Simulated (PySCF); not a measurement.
Ground-state electric properties of a mixed set of molecules.

All values: CAM-B3LYP/def2-SVPD (PySCF) at GFN2-xTB geometries, gas phase, one conformer each. Core orbitals are frozen in the response; Δα² is half the sum of the squared differences of the principal polarisabilities.

Question: Rank by polarisability anisotropy Δα, highest first.
A. `[CH2:1]=[C:2]([C:3]#[N:4])[C@@H:5]1[SiH2:6][C@@H:7]1[CH3:8]` with C1–C2–C5–Si6 -147°
B. `[F:1]/[CH:2]=[P:3]/[C:4]1=[CH:5][CH2:6][CH2:7][CH2:8]1` with C2–P3–C4–C5 171°, C4–C5–C6–C7 -13°, C5–C6–C7–C8 19°, C6–C7–C8–C4 -19°, P3–C4–C8–C7 -169°
C. `CC1=C[SiH2]C=C[SiH2]1`
D. `[CH2:1]=[CH:2][SiH2:3][Si@@H:4]([SiH3:5])[Cl:6]` with C1–C2–Si3–Si4 9°, C2–Si3–Si4–Si5 58°
E. malononitrile (`N#CCC#N`)
F. `[N:1]#[C:2][CH2:3][C@@H:4]1[CH:5]=[CH:6][CH2:7][SiH2:8]1` with C2–C3–C4–C5 -64°

Answer: B (8.91 Å³), C (7.36 Å³), F (5.76 Å³), D (5.03 Å³), A (4.44 Å³), E (2.86 Å³).

Question: Rank by HOMO energy, highest first.
A. `C=C(C#N)[C@@H]1[SiH2][C@@H]1C`
B. `N#CCC#N`
C. `N#CC[C@@H]1C=CC[SiH2]1`
D. `C=C[SiH2][Si@@H]([SiH3])Cl`
E. `F/C=P/C1=CCCC1`

Answer: E (-7.80 eV), A (-8.07 eV), C (-8.85 eV), D (-9.21 eV), B (-11.62 eV).

Question: Rank by dipole moment, lowest first.
A. `[CH2:1]=[C:2]([C:3]#[N:4])[C@@H:5]1[SiH2:6][C@@H:7]1[CH3:8]` with C1–C2–C5–Si6 -147°
B. `[F:1]/[CH:2]=[P:3]/[C:4]1=[CH:5][CH2:6][CH2:7][CH2:8]1` with C2–P3–C4–C5 171°, C4–C5–C6–C7 -13°, C5–C6–C7–C8 19°, C6–C7–C8–C4 -19°, P3–C4–C8–C7 -169°
C. `[N:1]#[C:2][CH2:3][C@@H:4]1[CH:5]=[CH:6][CH2:7][SiH2:8]1` with C2–C3–C4–C5 -64°
D. `[CH2:1]=[CH:2][C:3]1=[C:4]([F:5])[CH2:6][CH2:7][PH:8]1` with C1–C2–C3–C4 -178°, C3–C4–C6–C7 18°, C4–C6–C7–P8 -25°, C6–C7–P8–C3 21°, C2–C3–P8–C7 168°
E. `[CH2:1]=[CH:2][SiH2:3][Si@@H:4]([SiH3:5])[Cl:6]` with C1–C2–Si3–Si4 9°, C2–Si3–Si4–Si5 58°
F. `CC1=C[SiH2]C=C[SiH2]1`

Answer: F (0.42 D), D (1.47 D), E (2.10 D), B (3.12 D), A (3.74 D), C (4.38 D).

All values together:

```json
{"SMILES": "C=C[SiH2][Si@@H]([SiH3])Cl", "formula": "C2H9ClSi3", "μ (D)": "2.10", "HOMO (eV)": "-9.21", "LUMO (eV)": "0.04", "α (Å³)": "18.12", "Δα (Å³)": "5.03", "electrons": "80", "α per electron (Å³)": "0.226"}
{"SMILES": "F/C=P/C1=CCCC1", "formula": "C6H8FP", "μ (D)": "3.12", "HOMO (eV)": "-7.80", "LUMO (eV)": "-0.53", "α (Å³)": "14.39", "Δα (Å³)": "8.91", "electrons": "68", "α per electron (Å³)": "0.212"}
{"SMILES": "CC1=C[SiH2]C=C[SiH2]1", "formula": "C5H10Si2", "μ (D)": "0.42", "HOMO (eV)": "-8.82", "LUMO (eV)": "0.43", "α (Å³)": "16.04", "Δα (Å³)": "7.36", "electrons": "68", "α per electron (Å³)": "0.236"}
{"SMILES": "N#CC[C@@H]1C=CC[SiH2]1", "formula": "C6H9NSi", "μ (D)": "4.38", "HOMO (eV)": "-8.85", "LUMO (eV)": "0.83", "α (Å³)": "14.06", "Δα (Å³)": "5.76", "electrons": "66", "α per electron (Å³)": "0.213"}
{"SMILES": "C=CC1=C(F)CCP1", "formula": "C6H8FP", "μ (D)": "1.47", "HOMO (eV)": "-7.70", "LUMO (eV)": "0.23", "α (Å³)": "14.30", "Δα (Å³)": "7.97", "electrons": "68", "α per electron (Å³)": "0.210"}
{"SMILES": "N#CCC#N", "formula": "C3H2N2", "μ (D)": "4.08", "HOMO (eV)": "-11.62", "LUMO (eV)": "0.41", "α (Å³)": "6.03", "Δα (Å³)": "2.86", "electrons": "34", "α per electron (Å³)": "0.177"}
{"SMILES": "C=C(C#N)[C@@H]1[SiH2][C@@H]1C", "formula": "C6H9NSi", "μ (D)": "3.74", "HOMO (eV)": "-8.07", "LUMO (eV)": "-0.23", "α (Å³)": "15.14", "Δα (Å³)": "4.44", "electrons": "66", "α per electron (Å³)": "0.229"}
```

Conformers: `[CH2:1]=[CH:2][SiH2:3][Si@@H:4]([SiH3:5])[Cl:6]` with C1–C2–Si3–Si4 9°, C2–Si3–Si4–Si5 58°; `[F:1]/[CH:2]=[P:3]/[C:4]1=[CH:5][CH2:6][CH2:7][CH2:8]1` with C2–P3–C4–C5 171°, C4–C5–C6–C7 -13°, C5–C6–C7–C8 19°, C6–C7–C8–C4 -19°, P3–C4–C8–C7 -169°; `[N:1]#[C:2][CH2:3][C@@H:4]1[CH:5]=[CH:6][CH2:7][SiH2:8]1` with C2–C3–C4–C5 -64°; `[CH2:1]=[CH:2][C:3]1=[C:4]([F:5])[CH2:6][CH2:7][PH:8]1` with C1–C2–C3–C4 -178°, C3–C4–C6–C7 18°, C4–C6–C7–P8 -25°, C6–C7–P8–C3 21°, C2–C3–P8–C7 168°; `[CH2:1]=[C:2]([C:3]#[N:4])[C@@H:5]1[SiH2:6][C@@H:7]1[CH3:8]` with C1–C2–C5–Si6 -147°.

How closely does the mean polarisability follow the number of electrons in this set?

The correlation coefficient is 0.99; α per electron runs from 0.177 to 0.236 Å³.

Cost: 7 timed runs behind this (TDDFT CAM-B3LYP/def2-SVPD; inputs of 7 to 17 atoms) needed 5.3 s to 1.7 min of wall time each (median 56 s), on one thread of various Arm Neoverse processors (where recorded). Some hosts were shared with other jobs, which can slow a run.
